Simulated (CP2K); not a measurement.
**AlBH4 (SMILES [BH2][AlH2]), run twice**

Wanted: energy and gradient of AlBH4, PM3.

The results are computed with CP2K 2026.2.

5 further runs of the same task are left out: 1 that didn't finish, 4 set aside as unsound or not needed.

## (1) The system as given

The species is AlBH4 (6 atoms), meant as a singlet with charge 0. SMILES: `[BH2][AlH2]`. The shape comes from GFN2-xTB, which is rough for such elements, and wasn't checked as a minimum.

Bond lengths: B1–Al2 2.087 Å, B1–H3 1.180 Å, B1–H4 1.180 Å, Al2–H5 1.565 Å, Al2–H6 1.565 Å. Angles: B1–Al2–H5 125.1°, B1–Al2–H6 125.2°, Al2–B1–H3 123.2°, Al2–B1–H4 123.1°, H5–Al2–H6 109.6°, H3–B1–H4 113.7°.

## (2) First attempt

Contents of gas.inp:

```
&GLOBAL
   PROJECT gas
   RUN_TYPE ENERGY_FORCE
   PRINT_LEVEL MEDIUM
&END
&FORCE_EVAL
   METHOD QS
   &DFT
      CHARGE 0
      MULTIPLICITY 1
      &QS
         METHOD PM3
         EPS_DEFAULT 1.0E-10
         &SE
            &COULOMB
               CUTOFF [angstrom] 50
               RC_RANGE [angstrom] 0
            &END
            &EXCHANGE
               CUTOFF [angstrom] 50
               RC_RANGE [angstrom] 0
            &END
         &END
      &END
      # isolated system
      &POISSON
         PERIODIC NONE
         POISSON_SOLVER ANALYTIC
      &END
      # self-consistent field
      &SCF
         SCF_GUESS ATOMIC
         EPS_SCF 1.0E-06
         MAX_SCF 51
         ADDED_MOS 8
         &DIAGONALIZATION
            ALGORITHM STANDARD
         &END
         &MIXING
            METHOD DIRECT_P_MIXING
            ALPHA 0.4
         &END
      &END
      &PRINT
         &MOMENTS
            PERIODIC F
            REFERENCE COM
            MAX_MOMENT 1
         &END
         &MO ON
            ENERGIES T
            OCCUPATION_NUMBERS T
            NDIGITS 6
            &EACH
               QS_SCF 0
            &END
            ADD_LAST NUMERIC
         &END
         &HIRSHFELD OFF
         &END
      &END
   &END
   &SUBSYS
      # vacuum box
      &CELL
         ABC [angstrom] 14 15.7 13.5
         PERIODIC NONE
      &END
      &COORD
         B     -0.029530    -1.128080     0.039240
         Al     0.023770     0.956900    -0.033730
         H      0.821270    -1.812040    -0.493170
         H      0.771270    -1.812040    -0.493170
         H      1.070420     1.804110    -0.831710
         H     -0.975000     1.912090     0.701120
      &END
      &TOPOLOGY
         &CENTER_COORDINATES
         &END
      &END
   &END
   # extra output
   &PRINT
      &FORCES ON
      &END
   &END
&END
```

On the command line:

```sh
$ OMP_NUM_THREADS=1 cp2k.psmp gas.inp > gas.out
```

What it wrote:

```text
CP2K| version string:                                       CP2K version 2026.2
[...]
 GLOBAL| Method name                                                        CP2K
[...]
 GLOBAL| Run type                                                   ENERGY_FORCE
[...]
 *** WARNING in qs_environment.F:2210 :: More added MOs requested than     ***
 *** available. The full set of unoccupied MOs will be used. Use           ***
 *** 'ADDED_MOS -1' to always use all available MOs and to get rid of this ***
[...]
                             - Atoms:                                          6
[...]
                             - Spherical basis functions:                     12
[...]
 *** WARNING in particle_methods.F:720 :: The distance between the atoms 3 ***
 *** and 4 is only 0.050 angstrom and thus smaller than the threshold of   ***
 *** 0.500 angstrom                                                        ***
[...]
 Number of electrons:                                                         10
[...]
     1 P_Mix/Diag. 0.40E+00    0.0     0.79928408        -3.1433185513 -3.14E+00
[...]
    41 DIIS/Diag.  0.20E-05    0.0     0.00000031        -5.2864343417 -6.45E-12
  *** SCF run converged in    41 steps ***
  Core-core repulsion energy [eV]:                            246.97711900671604
  Core Hamiltonian energy [eV]:                              -225.79489749793174
  Two-electron integral energy [eV]:                         -330.06683122593819
  Electronic energy [eV]:                                    -390.82831311090081
  Total energy [eV]:                                         -143.85119410418480
  Atomic reference energy [eV]:                               169.63682637223053
  Heat of formation [kcal/mol]:                               594.63085340551879
[...]
 SE_DIPOLE| Moment [Debye]         -1.05771585       2.63555241       0.61460726
 SE_DIPOLE| Derivative [a.u.]       0.00000000       0.00000000       0.00000000
 ENERGY| Total FORCE_EVAL ( QS ) energy [hartree]             -5.286434341688768
 FORCES| Atomic forces [hartree/bohr]
 FORCES|   Atom     x               y               z               |f|
 FORCES|      1 -8.41980712E-02  1.07577773E-01  5.43880701E-02   1.47038616E-01
 FORCES|      2 -1.31423491E-03 -1.42682423E-02  8.89757488E-04   1.43562397E-02
 FORCES|      3  1.68023289E+00 -3.24922945E-02 -2.41988278E-02   1.68072124E+00
 FORCES|      4 -1.59415838E+00 -4.14885663E-02 -3.18778589E-02   1.59501675E+00
 FORCES|      5 -5.11954742E-03 -9.49152735E-03  4.19005205E-03   1.15695892E-02
 FORCES|      6  4.55734437E-03 -9.83714226E-03 -3.39119299E-03   1.13595310E-02
 FORCES| Sum    -2.49800181E-16  0.00000000E+00  6.93889390E-18
 FORCES| Total atomic force                                       2.49896535E-16
[...]
```

Wall time 1.1 s (1 thread of Intel Xeon Platinum 8259CL at 2.50GHz (Skylake/Cascade Lake), shared host); peak memory 0.19 GiB.

## (3) Reading the log

The run finished; that doesn't make the result usable.

The fault: two atoms lie on top of or far too near each other. As the program read them, the closest atoms are 0.05 Å apart, against 1.18 Å in the sound input.

## (4) Try two

Contents of calc.inp:

```
&FORCE_EVAL
    METHOD Quickstep
    &DFT
        &QS
            METHOD PM3
            EPS_DEFAULT 1.0E-10
            &SE
                &COULOMB
                    CUTOFF [angstrom] 50
                    RC_RANGE [angstrom] 0
                &END COULOMB
                &EXCHANGE
                    CUTOFF [angstrom] 50
                    RC_RANGE [angstrom] 0
                &END EXCHANGE
            &END SE
        &END QS
        # cluster boundary conditions
        &POISSON
            PERIODIC NONE
            POISSON_SOLVER ANALYTIC
        &END POISSON
        &SCF
            SCF_GUESS ATOMIC
            EPS_SCF 1.0E-06
            MAX_SCF 100
            ADDED_MOS 8
            &DIAGONALIZATION
                ALGORITHM STANDARD
            &END DIAGONALIZATION
            &MIXING
                METHOD DIRECT_P_MIXING
                ALPHA 0.4
            &END MIXING
        &END SCF
        &PRINT
            &MOMENTS
                PERIODIC F
                REFERENCE COM
                MAX_MOMENT 1
            &END MOMENTS
            &MO ON
                ENERGIES T
                OCCUPATION_NUMBERS T
                NDIGITS 6
                &EACH
                    QS_SCF 0
                &END EACH
                ADD_LAST NUMERIC
            &END MO
            &HIRSHFELD OFF
            &END HIRSHFELD
        &END PRINT
    &END DFT
    &SUBSYS
        # box in angstrom
        &CELL
            ABC 14 15.7 13.5
            PERIODIC NONE
        &END CELL
        &COORD
            B     -0.029530    -1.128080     0.039240
            Al     0.023770     0.956900    -0.033730
            H     -0.860940    -1.732970     0.618250
            H      0.771270    -1.812040    -0.493170
            H      1.070420     1.804110    -0.831710
            H     -0.975000     1.912090     0.701120
        &END COORD
        &TOPOLOGY
            &CENTER_COORDINATES
            &END CENTER_COORDINATES
        &END TOPOLOGY
    &END SUBSYS
    &PRINT
        &FORCES ON
        &END FORCES
    &END PRINT
&END FORCE_EVAL

&GLOBAL
    PROJECT calc
    RUN_TYPE ENERGY_FORCE
    PRINT_LEVEL MEDIUM
&END GLOBAL
```

On the command line:

```sh
$ OMP_NUM_THREADS=1 cp2k.psmp -i calc.inp -o calc.out
```

What it wrote:

```text
CP2K| version string:                                       CP2K version 2026.2
[...]
 GLOBAL| Method name                                                        CP2K
[...]
 GLOBAL| Run type                                                   ENERGY_FORCE
[...]
 *** WARNING in qs_environment.F:2210 :: More added MOs requested than     ***
 *** available. The full set of unoccupied MOs will be used. Use           ***
 *** 'ADDED_MOS -1' to always use all available MOs and to get rid of this ***
[...]
                             - Atoms:                                          6
[...]
                             - Spherical basis functions:                     12
[...]
 Number of electrons:                                                         10
[...]
     1 P_Mix/Diag. 0.40E+00    0.0     0.73390470        -4.0517535115 -4.05E+00
[...]
    19 DIIS/Diag.  0.14E-06    0.0     0.00000040        -6.0596471109 -3.33E-12
  *** SCF run converged in    19 steps ***
  Core-core repulsion energy [eV]:                            214.38863434707017
  Core Hamiltonian energy [eV]:                              -218.38247573342616
  Two-electron integral energy [eV]:                         -321.79508436646512
  Electronic energy [eV]:                                    -379.28001791665872
  Total energy [eV]:                                         -164.89138356958856
  Atomic reference energy [eV]:                               169.63682637223053
  Heat of formation [kcal/mol]:                               109.43251940418459
[...]
 SE_DIPOLE| Moment [Debye]          0.01064223       0.32856439      -0.00927681
 SE_DIPOLE| Derivative [a.u.]       0.00000000       0.00000000       0.00000000
 ENERGY| Total FORCE_EVAL ( QS ) energy [hartree]             -6.059647110886076
 FORCES| Atomic forces [hartree/bohr]
 FORCES|   Atom     x               y               z               |f|
 FORCES|      1  2.17897788E-04  6.19491028E-03 -1.90632523E-04   6.20167183E-03
 FORCES|      2  2.88302381E-05 -1.83568216E-04 -1.13747199E-05   1.86166207E-04
 FORCES|      3  5.36704502E-04  7.34444066E-03 -8.16281949E-04   7.40912792E-03
 FORCES|      4 -2.25123691E-04  7.42410156E-03  2.85854459E-04   7.43301268E-03
 FORCES|      5 -6.43710888E-03 -1.00657940E-02  4.74792163E-03   1.28568790E-02
 FORCES|      6  5.87880004E-03 -1.07140903E-02 -4.01548689E-03   1.28637536E-02
 FORCES| Sum     4.16333634E-17 -1.38777878E-17 -5.55111512E-17
 FORCES| Total atomic force                                       7.07631108E-17
[...]
```

It took 1.1 s on 1 thread of Intel Xeon Platinum 8259CL at 2.50GHz (Skylake/Cascade Lake), shared host; peak memory 0.19 GiB.

## (5) Summary of results

Level: PM3.

| quantity | value |
| --- | --- |
| total energy | -6.05965 Eh |
| dipole moment | 0.33 D |
| HOMO energy | -9.58 eV |
| LUMO energy | -2.42 eV |
| HOMO–LUMO gap | 7.17 eV |
| heat of formation at this unrelaxed shape | 109.4 kcal/mol |
| largest force on an atom | 0.661 eV/Å |

What this shows: The first attempt's energy was +21.040 eV off this one. The largest force is 0.66 eV/Å: the shape isn't a stationary point for this species at this level.
